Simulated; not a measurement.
Pulling on the C1–C2 bond in C2H6 (SMILES CC) (multiplicity 1 held, fragments rigid). Energies count from the point at 1.526 Å.
Geometry at that point (charge 0, multiplicity 1):
```xyz
8

C     -0.7587     0.0812    -0.0131
C      0.7587    -0.0812     0.0131
H     -1.2187    -0.6010    -0.7308
H     -1.0444     1.0969    -0.2942
H     -1.1970    -0.1254     0.9654
H      1.0444    -1.0969     0.2942
H      1.2187     0.6010     0.7308
H      1.1970     0.1254    -0.9654
```

Restricted levels (R-, RO-) in cc, def2 and unpolarised 6-31G sets keep to the state of the molecule at rest. Active spaces are followed from a long bond inwards. Levels need not reach the same state.

Frozen-core correlation.

Programs: an electronic-structure code with Gaussian orbitals.

Q: What is the computed energy at R = 4.884 Å (FIC-MRCISD on CASSCF(2,2)/cc-pVTZ)?

A: 110.8 kcal/mol

Q: What is the computed energy at R = 4.884 Å (R-B3LYP/cc-pVTZ)?

A: 154.4 kcal/mol

Doubts at one or more of the structures used: a restricted determinant that unrestricted orbitals would lower (R-B3LYP/cc-pVTZ).
